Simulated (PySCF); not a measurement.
# H6NPSi: core binding energies at several levels of theory, part 2 of 3

PySCF 2.14.0. Atoms count from 0.

### 6 X-ray photoelectron lines: PBE, X2C

What the job is given:

```
{"job": {"kind": "xps", "xc": "PBE"}, "charge": 0, "multiplicity": 1}
N     -1.422189     0.708969    -0.167298
Si    -0.215721    -0.402677     0.381843
P      1.630527    -0.002703    -0.861301
H     -1.637389     0.762953    -1.156875
H     -2.254376     0.862408     0.391347
H     -0.048003    -0.168931     1.848551
H     -0.500974    -1.867066     0.193201
H      2.413289    -0.988794    -0.185535
H      2.092819     1.078334    -0.051438
```

Method: delta-SCF UKS PBE, pcX-2 on the ionised atom, pcseg-1 elsewhere, spin-free X2C.

Output:

```text
ground state, core basis on atom 0 (N), 111 functions
  cycle   1  E = -690.09871953  |g| = 5.14e-01
  cycle   2  E = -689.91849462  |g| = 1.02e+00
  cycle   3  E = -690.15558915  |g| = 8.13e-02
  cycle   4  E = -690.15763977  |g| = 2.88e-02
  cycle   5  E = -690.15792589  |g| = 8.65e-03
  cycle   6  E = -690.15795765  |g| = 1.52e-03
  cycle   7  E = -690.15795905  |g| = 4.68e-04
  E(ground) = -690.15802942 Eh
hole in N 1s of atom 0
  cycle   1  E = -674.61993321  |g| = 1.88e+00
  cycle   2  E = -672.38311388  |g| = 2.56e+00
  cycle   3  E = -675.09155741  |g| = 5.81e-01
  cycle   4  E = -675.23488749  |g| = 3.14e-01
  cycle   5  E = -675.30617244  |g| = 1.13e-01
  cycle   6  E = -675.31482279  |g| = 1.75e-02
  cycle   7  E = -675.31504422  |g| = 7.94e-03
  cycle   8  E = -675.31509394  |g| = 1.36e-03
  cycle   9  E = -675.31509629  |g| = 3.33e-04
  E(ion) = -675.31509495 Eh   <S^2> = 0.7583   hole on atom = 1.000   binding energy = 403.897 eV
ground state, core basis on atom 1 (Si), 122 functions
  cycle   1  E = -690.21436082  |g| = 2.68e-01
  cycle   2  E = -690.21432748  |g| = 4.82e-02
  cycle   3  E = -690.21417424  |g| = 4.48e-02
  cycle   4  E = -690.21460579  |g| = 9.96e-03
  cycle   5  E = -690.21463529  |g| = 2.36e-03
  cycle   6  E = -690.21463645  |g| = 3.06e-04
  E(ground) = -690.21468268 Eh
hole in Si 1s of atom 1
  cycle   1  E = -621.38077743  |g| = 4.42e+00
  cycle   2  E = -620.93899299  |g| = 2.48e+00
  cycle   3  E = -621.63732519  |g| = 1.07e+00
  cycle   4  E = -622.32796983  |g| = 4.61e-01
  cycle   5  E = -622.45584273  |g| = 1.76e-01
  cycle   6  E = -622.46664793  |g| = 9.46e-02
  cycle   7  E = -622.47082002  |g| = 1.96e-02
  cycle   8  E = -622.47113613  |g| = 3.91e-03
  cycle   9  E = -622.47114551  |g| = 9.33e-04
  cycle  10  E = -622.47114704  |g| = 1.63e-04
  E(ion) = -622.47120333 Eh   <S^2> = 0.7515   hole on atom = 1.000   binding energy = 1843.394 eV
hole in Si 2p of atom 1
  cycle   1  E = -685.97042499  |g| = 1.24e+00
  cycle   2  E = -685.48242955  |g| = 1.39e+00
  cycle   3  E = -686.19270718  |g| = 3.85e-01
  cycle   4  E = -686.29197872  |g| = 1.46e-01
  cycle   5  E = -686.30127779  |g| = 8.49e-02
  cycle   6  E = -686.30481387  |g| = 1.69e-02
  cycle   7  E = -686.30498480  |g| = 3.72e-03
  cycle   8  E = -686.30499409  |g| = 1.06e-03
  cycle   9  E = -686.30499454  |g| = 1.60e-04
  E(ion) = -686.30503482 Eh   <S^2> = 0.7516   hole on atom = 1.002   binding energy = 106.387 eV
  2p3/2 = 106.201 eV   2p1/2 = 106.825 eV
ground state, core basis on atom 2 (P), 122 functions
  cycle   1  E = -690.23869978  |g| = 3.09e-01
  cycle   2  E = -690.23872670  |g| = 4.19e-02
  cycle   3  E = -690.23854133  |g| = 4.27e-02
  cycle   4  E = -690.23894337  |g| = 1.50e-02
  cycle   5  E = -690.23899144  |g| = 2.98e-03
  cycle   6  E = -690.23899523  |g| = 4.05e-04
  E(ground) = -690.23918591 Eh
hole in P 1s of atom 2
  cycle   1  E = -610.22315131  |g| = 4.79e+00
  cycle   2  E = -608.40188861  |g| = 2.73e+00
  cycle   3  E = -601.92527491  |g| = 2.85e+00
  cycle   4  E = -611.32542814  |g| = 3.04e-01
  cycle   5  E = -611.34827265  |g| = 1.96e-01
  cycle   6  E = -611.37250473  |g| = 5.48e-02
  cycle   7  E = -611.37399259  |g| = 1.85e-02
  cycle   8  E = -611.37412947  |g| = 8.59e-03
  cycle   9  E = -611.37416695  |g| = 1.24e-03
  cycle  10  E = -611.37416797  |g| = 3.42e-04
  E(ion) = -611.37444699 Eh   <S^2> = 0.7514   hole on atom = 1.000   binding energy = 2146.019 eV
hole in P 2p of atom 2
  cycle   1  E = -684.87095707  |g| = 1.37e+00
  cycle   2  E = -682.88947214  |g| = 1.82e+00
  cycle   3  E = -684.65939955  |g| = 1.03e+00
  cycle   4  E = -685.21347020  |g| = 2.16e-01
  cycle   5  E = -685.24745965  |g| = 1.10e-01
  cycle   6  E = -685.25336442  |g| = 3.16e-02
  cycle   7  E = -685.25397223  |g| = 8.08e-03
  cycle   8  E = -685.25401290  |g| = 1.81e-03
  cycle   9  E = -685.25401294  |g| = 5.68e-04
  cycle  10  E = -685.25401338  |g| = 1.14e-04
  E(ion) = -685.25425307 Eh   <S^2> = 0.7517   hole on atom = 1.002   binding energy = 135.647 eV
  2p3/2 = 135.418 eV   2p1/2 = 136.310 eV
```

Run time: 10 s. Hardware: 1 thread of Arm Neoverse V1, shared host; peak memory 0.47 GiB.

Binding energies by hole, beside the orbital energy of the ground state; the difference holds orbital relaxation and, for a density functional, its self-interaction error:

```
       hole  stands for                   environment  ΔSCF (eV; 2p as the shell's mean)  −ε (eV)   ⟨S²⟩
  N1s on N0          N0    nitrogen bonded to Si, 2 H                             403.90    380.4  0.758
Si1s on Si1         Si1   silicon bonded to N, P, 2 H                            1843.39   1783.7  0.751
Si2p on Si1         Si1   silicon bonded to N, P, 2 H                             106.41     94.3  0.752
  P1s on P2          P2  phosphorus bonded to Si, 2 H                            2146.02   2081.2  0.751
  P2p on P2          P2  phosphorus bonded to Si, 2 H                             135.72    122.6  0.752
```

With the spin-orbit splitting: Si1 2p3/2 106.20, 2p1/2 106.83 eV; P2 2p3/2 135.42, 2p1/2 136.31 eV. The table gives each 2p level as the mean over the whole 2p shell (two parts 2p3/2, one part 2p1/2), which differs a little from the single hole in the log.

### 7 X-ray photoelectron lines: HF, X2C

Settings changed since step 6:

```diff
@@ -1,2 +1,2 @@
-{"job": {"kind": "xps", "xc": "PBE"}, "charge": 0, "multiplicity": 1}
+{"job": {"kind": "xps", "xc": "HF"}, "charge": 0, "multiplicity": 1}
 N     -1.422189     0.708969    -0.167298
```

With the program's defaults for keys left out, this is: delta-SCF UKS HF, pcX-2 on the ionised atom, pcseg-1 elsewhere, spin-free X2C.

Output:

```text
ground state, core basis on atom 0 (N), 111 functions
  cycle   1  E = -688.88822824  |g| = 3.14e-01
  cycle   2  E = -688.92402070  |g| = 1.07e-01
  cycle   3  E = -688.92766703  |g| = 4.61e-02
  cycle   4  E = -688.92838814  |g| = 8.98e-03
  cycle   5  E = -688.92843542  |g| = 2.24e-03
  cycle   6  E = -688.92843980  |g| = 5.96e-04
  cycle   7  E = -688.92844013  |g| = 1.61e-04
  E(ground) = -688.92844013 Eh
hole in N 1s of atom 0
  cycle   1  E = -673.37584993  |g| = 1.84e+00
  cycle   2  E = -673.80555489  |g| = 9.90e-01
  cycle   3  E = -674.06234986  |g| = 1.03e-01
  cycle   4  E = -674.06599681  |g| = 2.03e-02
  cycle   5  E = -674.06651131  |g| = 1.02e-02
  cycle   6  E = -674.06669102  |g| = 2.95e-03
  cycle   7  E = -674.06670609  |g| = 8.30e-04
  cycle   8  E = -674.06670714  |g| = 2.64e-04
  E(ion) = -674.06670714 Eh   <S^2> = 0.7752   hole on atom = 1.000   binding energy = 404.408 eV
ground state, core basis on atom 1 (Si), 122 functions
  cycle   1  E = -688.98656746  |g| = 7.41e-02
  cycle   2  E = -688.98680457  |g| = 9.81e-03
  cycle   3  E = -688.98682031  |g| = 4.29e-03
  cycle   4  E = -688.98682445  |g| = 8.57e-04
  cycle   5  E = -688.98682478  |g| = 2.40e-04
  E(ground) = -688.98682478 Eh
hole in Si 1s of atom 1
  cycle   1  E = -620.03035105  |g| = 4.32e+00
  cycle   2  E = -620.96057161  |g| = 1.03e+00
  cycle   3  E = -621.08033054  |g| = 1.10e-01
  cycle   4  E = -621.08503059  |g| = 2.99e-02
  cycle   5  E = -621.08551776  |g| = 7.78e-03
  cycle   6  E = -621.08558421  |g| = 3.59e-03
  cycle   7  E = -621.08560737  |g| = 1.72e-03
  cycle   8  E = -621.08561657  |g| = 8.20e-04
  cycle   9  E = -621.08561937  |g| = 3.32e-04
  E(ion) = -621.08561937 Eh   <S^2> = 0.7552   hole on atom = 1.000   binding energy = 1847.686 eV
hole in Si 2p of atom 1
  cycle   1  E = -684.74522047  |g| = 1.21e+00
  cycle   2  E = -685.02489379  |g| = 4.27e-01
  cycle   3  E = -685.06840045  |g| = 3.95e-02
  cycle   4  E = -685.06941910  |g| = 1.64e-02
  cycle   5  E = -685.06965220  |g| = 6.91e-03
  cycle   6  E = -685.06972511  |g| = 3.68e-03
  cycle   7  E = -685.06975499  |g| = 1.60e-03
  cycle   8  E = -685.06976268  |g| = 5.95e-04
  cycle   9  E = -685.06976382  |g| = 2.05e-04
  E(ion) = -685.06976382 Eh   <S^2> = 0.7595   hole on atom = 1.002   binding energy = 106.589 eV
  2p3/2 = 106.400 eV   2p1/2 = 106.995 eV
ground state, core basis on atom 2 (P), 122 functions
  cycle   1  E = -689.00945600  |g| = 8.40e-02
  cycle   2  E = -689.00963452  |g| = 7.04e-03
  cycle   3  E = -689.00964448  |g| = 1.90e-03
  cycle   4  E = -689.00964578  |g| = 7.18e-04
  cycle   5  E = -689.00964606  |g| = 2.54e-04
  E(ground) = -689.00964606 Eh
hole in P 1s of atom 2
  cycle   1  E = -608.85850071  |g| = 4.68e+00
  cycle   2  E = -609.85355942  |g| = 1.07e+00
  cycle   3  E = -609.97216699  |g| = 9.99e-02
  cycle   4  E = -609.97476765  |g| = 1.65e-02
  cycle   5  E = -609.97490197  |g| = 4.95e-03
  cycle   6  E = -609.97493152  |g| = 2.84e-03
  cycle   7  E = -609.97494488  |g| = 1.68e-03
  cycle   8  E = -609.97495439  |g| = 7.12e-04
  cycle   9  E = -609.97495621  |g| = 2.29e-04
  E(ion) = -609.97495621 Eh   <S^2> = 0.7550   hole on atom = 1.000   binding energy = 2150.643 eV
hole in P 2p of atom 2
  cycle   1  E = -683.64274840  |g| = 1.34e+00
  cycle   2  E = -683.97379295  |g| = 4.67e-01
  cycle   3  E = -684.01452440  |g| = 2.62e-02
  cycle   4  E = -684.01498713  |g| = 9.84e-03
  cycle   5  E = -684.01508417  |g| = 5.05e-03
  cycle   6  E = -684.01512480  |g| = 2.98e-03
  cycle   7  E = -684.01513973  |g| = 2.22e-03
  cycle   8  E = -684.01513811  |g| = 1.21e-03
  cycle   9  E = -684.01514029  |g| = 5.11e-04
  cycle  10  E = -684.01514116  |g| = 1.64e-04
  E(ion) = -684.01514116 Eh   <S^2> = 0.7602   hole on atom = 1.002   binding energy = 135.907 eV
  2p3/2 = 135.635 eV   2p1/2 = 136.486 eV
```

It took 9.2 s on 1 thread of Arm Neoverse V1, shared host; peak memory 0.47 GiB.

The holes in one table. −ε is the ground-state orbital energy:

```
       hole  stands for                   environment  ΔSCF (eV; 2p as the shell's mean)  −ε (eV)   ⟨S²⟩
  N1s on N0          N0    nitrogen bonded to Si, 2 H                             404.41    423.2  0.775
Si1s on Si1         Si1   silicon bonded to N, P, 2 H                            1847.69   1876.4  0.755
Si2p on Si1         Si1   silicon bonded to N, P, 2 H                             106.60    115.4  0.759
  P1s on P2          P2  phosphorus bonded to Si, 2 H                            2150.64   2181.0  0.755
  P2p on P2          P2  phosphorus bonded to Si, 2 H                             135.92    146.1  0.760
```

With the spin-orbit splitting: Si1 2p3/2 106.40, 2p1/2 106.99 eV; P2 2p3/2 135.63, 2p1/2 136.49 eV. The table gives each 2p level as the mean over the whole 2p shell (two parts 2p3/2, one part 2p1/2), which differs a little from the single hole in the log.

### 8 Core-electron binding energies: SCAN, X2C

Settings changed since step 7:

```diff
@@ -1,2 +1,2 @@
-{"job": {"kind": "xps", "xc": "HF"}, "charge": 0, "multiplicity": 1}
+{"job": {"kind": "xps", "basis": "pcX-1"}, "charge": 0, "multiplicity": 1}
 N     -1.422189     0.708969    -0.167298
```

With the program's defaults for keys left out, this is: delta-SCF UKS SCAN, pcX-1 on the ionised atom, pcseg-1 elsewhere, spin-free X2C.

Output:

```text
ground state, core basis on atom 0 (N), 90 functions
  cycle   1  E = -690.43993424  |g| = 4.65e-01
  cycle   2  E = -690.35681699  |g| = 7.65e-01
  cycle   3  E = -690.48773502  |g| = 6.86e-02
  cycle   4  E = -690.48899237  |g| = 2.33e-02
  cycle   5  E = -690.48917861  |g| = 6.74e-03
  cycle   6  E = -690.48919245  |g| = 2.08e-03
  cycle   7  E = -690.48919284  |g| = 6.16e-04
  cycle   8  E = -690.48919403  |g| = 1.00e-04
  E(ground) = -690.54337118 Eh
hole in N 1s of atom 0
  cycle   1  E = -674.92195286  |g| = 1.85e+00
  cycle   2  E = -673.89886768  |g| = 2.14e+00
  cycle   3  E = -675.50476321  |g| = 4.54e-01
  cycle   4  E = -675.57894165  |g| = 2.07e-01
  cycle   5  E = -675.61066987  |g| = 6.60e-02
  cycle   6  E = -675.61360358  |g| = 9.17e-03
  cycle   7  E = -675.61366903  |g| = 3.93e-03
  cycle   8  E = -675.61368311  |g| = 1.29e-03
  cycle   9  E = -675.61368393  |g| = 5.08e-04
  cycle  10  E = -675.61368400  |g| = 1.27e-04
  E(ion) = -675.66709298 Eh   <S^2> = 0.7640   hole on atom = 1.000   binding energy = 404.804 eV
ground state, core basis on atom 1 (Si), 102 functions
  cycle   1  E = -690.58666277  |g| = 1.86e-01
  cycle   2  E = -690.58606809  |g| = 7.23e-02
  cycle   3  E = -690.58570175  |g| = 7.87e-02
  cycle   4  E = -690.58714379  |g| = 6.88e-03
  cycle   5  E = -690.58714475  |g| = 4.02e-04
  E(ground) = -690.60083710 Eh
hole in Si 1s of atom 1
  cycle   1  E = -621.64838483  |g| = 4.35e+00
  cycle   2  E = -621.67257877  |g| = 2.13e+00
  cycle   3  E = -622.21693996  |g| = 8.34e-01
  cycle   4  E = -622.64053476  |g| = 3.07e-01
  cycle   5  E = -622.70304322  |g| = 9.44e-02
  cycle   6  E = -622.70637276  |g| = 5.27e-02
  cycle   7  E = -622.70774838  |g| = 1.16e-02
  cycle   8  E = -622.70784665  |g| = 3.54e-03
  cycle   9  E = -622.70785581  |g| = 8.34e-04
  cycle  10  E = -622.70785558  |g| = 1.45e-04
  E(ion) = -622.73052377 Eh   <S^2> = 0.7523   hole on atom = 1.000   binding energy = 1846.845 eV
hole in Si 2p of atom 1
  cycle   1  E = -686.30777506  |g| = 1.23e+00
  cycle   2  E = -686.08677511  |g| = 1.14e+00
  cycle   3  E = -686.56120367  |g| = 3.09e-01
  cycle   4  E = -686.62665378  |g| = 1.00e-01
  cycle   5  E = -686.63180140  |g| = 4.91e-02
  cycle   6  E = -686.63302054  |g| = 1.12e-02
  cycle   7  E = -686.63308837  |g| = 3.60e-03
  cycle   8  E = -686.63309750  |g| = 9.42e-04
  cycle   9  E = -686.63309873  |g| = 1.92e-04
  E(ion) = -686.65861166 Eh   <S^2> = 0.7520   hole on atom = 1.002   binding energy = 107.273 eV
  2p3/2 = 107.086 eV   2p1/2 = 107.707 eV
ground state, core basis on atom 2 (P), 102 functions
  cycle   1  E = -690.60365809  |g| = 2.15e-01
  cycle   2  E = -690.60336114  |g| = 5.56e-02
  cycle   3  E = -690.60321824  |g| = 6.23e-02
  cycle   4  E = -690.60449693  |g| = 3.76e-03
  cycle   5  E = -690.60449907  |g| = 2.30e-03
  cycle   6  E = -690.60450004  |g| = 1.90e-04
  E(ground) = -690.62971205 Eh
hole in P 1s of atom 2
  cycle   1  E = -610.45531754  |g| = 4.71e+00
  cycle   2  E = -609.08341601  |g| = 2.39e+00
  cycle   3  E = -603.34950301  |g| = 2.91e+00
  cycle   4  E = -611.46677452  |g| = 5.07e-01
  cycle   5  E = -611.58338121  |g| = 1.38e-01
  cycle   6  E = -611.59824795  |g| = 6.92e-02
  cycle   7  E = -611.60023680  |g| = 3.31e-02
  cycle   8  E = -611.60081551  |g| = 7.85e-03
  cycle   9  E = -611.60084797  |g| = 1.75e-03
  cycle  10  E = -611.60085093  |g| = 5.85e-04
  cycle  11  E = -611.60085160  |g| = 1.66e-04
  E(ion) = -611.62792657 Eh   <S^2> = 0.7520   hole on atom = 1.000   binding energy = 2149.748 eV
hole in P 2p of atom 2
  cycle   1  E = -685.19006883  |g| = 1.38e+00
  cycle   2  E = -683.62954713  |g| = 1.61e+00
  cycle   3  E = -685.08711517  |g| = 9.34e-01
  cycle   4  E = -685.54177502  |g| = 1.97e-01
  cycle   5  E = -685.57140961  |g| = 8.27e-02
  cycle   6  E = -685.57468929  |g| = 2.30e-02
  cycle   7  E = -685.57500814  |g| = 6.79e-03
  cycle   8  E = -685.57503774  |g| = 1.91e-03
  cycle   9  E = -685.57504121  |g| = 7.69e-04
  cycle  10  E = -685.57504304  |g| = 3.77e-04
  E(ion) = -685.61203195 Eh   <S^2> = 0.7537   hole on atom = 1.002   binding energy = 136.538 eV
  2p3/2 = 136.311 eV   2p1/2 = 137.198 eV
```

It took 13 s on 1 thread of Arm Neoverse V1, shared host; peak memory 0.47 GiB.

Binding energies by hole, beside the orbital energy of the ground state; the difference holds orbital relaxation and, for a density functional, its self-interaction error:

```
       hole  stands for                   environment  ΔSCF (eV; 2p as the shell's mean)  −ε (eV)   ⟨S²⟩
  N1s on N0          N0    nitrogen bonded to Si, 2 H                             404.80    385.4  0.764
Si1s on Si1         Si1   silicon bonded to N, P, 2 H                            1846.85   1793.7  0.752
Si2p on Si1         Si1   silicon bonded to N, P, 2 H                             107.29     96.5  0.752
  P1s on P2          P2  phosphorus bonded to Si, 2 H                            2149.75   2092.5  0.752
  P2p on P2          P2  phosphorus bonded to Si, 2 H                             136.61    125.5  0.754
```

With the spin-orbit splitting: Si1 2p3/2 107.09, 2p1/2 107.71 eV; P2 2p3/2 136.31, 2p1/2 137.20 eV. The table gives each 2p level as the mean over the whole 2p shell (two parts 2p3/2, one part 2p1/2), which differs a little from the single hole in the log.

### 9 Core-electron binding energies: SCAN, X2C

Settings changed since step 8:

```diff
@@ -1,2 +1,2 @@
-{"job": {"kind": "xps", "basis": "pcX-1"}, "charge": 0, "multiplicity": 1}
+{"job": {"kind": "xps", "basis": "def2-TZVP"}, "charge": 0, "multiplicity": 1}
 N     -1.422189     0.708969    -0.167298
```

Level: delta-SCF UKS SCAN, def2-TZVP on the ionised atom, pcseg-1 elsewhere, spin-free X2C.

Output:

```text
ground state, core basis on atom 0 (N), 97 functions
  cycle   1  E = -690.46601322  |g| = 4.90e-01
  cycle   2  E = -690.36452968  |g| = 8.24e-01
  cycle   3  E = -690.51951898  |g| = 7.04e-02
  cycle   4  E = -690.52091908  |g| = 2.35e-02
  cycle   5  E = -690.52111261  |g| = 6.19e-03
  cycle   6  E = -690.52112634  |g| = 1.47e-03
  cycle   7  E = -690.52112910  |g| = 5.26e-04
  cycle   8  E = -690.52112846  |g| = 1.01e-04
  E(ground) = -690.57579604 Eh
hole in N 1s of atom 0
  cycle   1  E = -674.94899463  |g| = 1.80e+00
  cycle   2  E = -673.91064733  |g| = 1.98e+00
  cycle   3  E = -675.48356006  |g| = 5.10e-01
  cycle   4  E = -675.59343563  |g| = 2.03e-01
  cycle   5  E = -675.62275581  |g| = 7.44e-02
  cycle   6  E = -675.62639897  |g| = 1.01e-02
  cycle   7  E = -675.62647728  |g| = 4.26e-03
  cycle   8  E = -675.62648955  |g| = 1.40e-03
  cycle   9  E = -675.62649212  |g| = 5.56e-04
  cycle  10  E = -675.62649181  |g| = 1.51e-04
  E(ion) = -675.67985880 Eh   <S^2> = 0.7634   hole on atom = 1.000   binding energy = 405.339 eV
ground state, core basis on atom 1 (Si), 99 functions
  cycle   1  E = -690.53847366  |g| = 4.95e-02
  cycle   2  E = -690.53832847  |g| = 4.48e-02
  cycle   3  E = -690.53876415  |g| = 9.58e-03
  cycle   4  E = -690.53879314  |g| = 1.74e-03
  cycle   5  E = -690.53879395  |g| = 8.49e-04
  cycle   6  E = -690.53879441  |g| = 1.77e-04
  E(ground) = -690.55361509 Eh
hole in Si 1s of atom 1
  cycle   1  E = -621.58249221  |g| = 2.95e+00
  cycle   2  E = -621.45946204  |g| = 1.79e+00
  cycle   3  E = -622.07082031  |g| = 7.63e-01
  cycle   4  E = -622.49482694  |g| = 1.99e-01
  cycle   5  E = -622.51875276  |g| = 8.54e-02
  cycle   6  E = -622.52225959  |g| = 3.06e-02
  cycle   7  E = -622.52272897  |g| = 8.13e-03
  cycle   8  E = -622.52277450  |g| = 2.25e-03
  cycle   9  E = -622.52277790  |g| = 5.65e-04
  cycle  10  E = -622.52277865  |g| = 1.89e-04
  E(ion) = -622.54619953 Eh   <S^2> = 0.7521   hole on atom = 1.000   binding energy = 1850.576 eV
hole in Si 2p of atom 1
  cycle   1  E = -686.26022908  |g| = 1.19e+00
  cycle   2  E = -685.96646939  |g| = 1.13e+00
  cycle   3  E = -686.48281040  |g| = 3.63e-01
  cycle   4  E = -686.57633748  |g| = 9.77e-02
  cycle   5  E = -686.58069273  |g| = 5.51e-02
  cycle   6  E = -686.58224112  |g| = 1.25e-02
  cycle   7  E = -686.58233347  |g| = 2.96e-03
  cycle   8  E = -686.58233827  |g| = 9.84e-04
  cycle   9  E = -686.58233933  |g| = 2.24e-04
  E(ion) = -686.60984942 Eh   <S^2> = 0.7518   hole on atom = 1.003   binding energy = 107.315 eV
  2p3/2 = 107.127 eV   2p1/2 = 107.739 eV
ground state, core basis on atom 2 (P), 99 functions
  cycle   1  E = -690.52542669  |g| = 4.22e-02
  cycle   2  E = -690.52506130  |g| = 5.10e-02
  cycle   3  E = -690.52602777  |g| = 5.93e-03
  cycle   4  E = -690.52603553  |g| = 1.00e-03
  cycle   5  E = -690.52603514  |g| = 3.43e-04
  E(ground) = -690.55289700 Eh
hole in P 1s of atom 2
  cycle   1  E = -610.35528906  |g| = 3.19e+00
  cycle   2  E = -608.81581841  |g| = 2.09e+00
  cycle   3  E = -607.11678667  |g| = 2.10e+00
  cycle   4  E = -611.30810114  |g| = 3.30e-01
  cycle   5  E = -611.35893368  |g| = 1.38e-01
  cycle   6  E = -611.37062007  |g| = 7.72e-02
  cycle   7  E = -611.37355662  |g| = 2.49e-02
  cycle   8  E = -611.37390501  |g| = 3.96e-03
  cycle   9  E = -611.37391324  |g| = 1.62e-03
  cycle  10  E = -611.37391521  |g| = 3.85e-04
  E(ion) = -611.40241571 Eh   <S^2> = 0.7520   hole on atom = 1.000   binding energy = 2153.794 eV
hole in P 2p of atom 2
  cycle   1  E = -685.10714102  |g| = 1.32e+00
  cycle   2  E = -683.33281764  |g| = 1.60e+00
  cycle   3  E = -684.93876748  |g| = 9.76e-01
  cycle   4  E = -685.43984508  |g| = 2.36e-01
  cycle   5  E = -685.48136908  |g| = 1.04e-01
  cycle   6  E = -685.48670319  |g| = 2.51e-02
  cycle   7  E = -685.48710264  |g| = 8.91e-03
  cycle   8  E = -685.48715704  |g| = 2.41e-03
  cycle   9  E = -685.48716230  |g| = 1.02e-03
  cycle  10  E = -685.48716443  |g| = 5.20e-04
  cycle  11  E = -685.48716419  |g| = 2.08e-04
  E(ion) = -685.52675904 Eh   <S^2> = 0.7537   hole on atom = 1.002   binding energy = 136.768 eV
  2p3/2 = 136.545 eV   2p1/2 = 137.419 eV
```

Run time: 16 s. Hardware: 1 thread of Arm Neoverse V1, shared host; peak memory 0.47 GiB.

Binding energies by hole, beside the orbital energy of the ground state; the difference holds orbital relaxation and, for a density functional, its self-interaction error:

```
       hole  stands for                   environment  ΔSCF (eV; 2p as the shell's mean)  −ε (eV)   ⟨S²⟩
  N1s on N0          N0    nitrogen bonded to Si, 2 H                             405.34    385.6  0.763
Si1s on Si1         Si1   silicon bonded to N, P, 2 H                            1850.58   1794.6  0.752
Si2p on Si1         Si1   silicon bonded to N, P, 2 H                             107.33     96.5  0.752
  P1s on P2          P2  phosphorus bonded to Si, 2 H                            2153.79   2093.6  0.752
  P2p on P2          P2  phosphorus bonded to Si, 2 H                             136.84    125.6  0.754
```

With the spin-orbit splitting: Si1 2p3/2 107.13, 2p1/2 107.74 eV; P2 2p3/2 136.55, 2p1/2 137.42 eV. The table gives each 2p level as the mean over the whole 2p shell (two parts 2p3/2, one part 2p1/2), which differs a little from the single hole in the log.

(Part 2 of 3 ends here.)
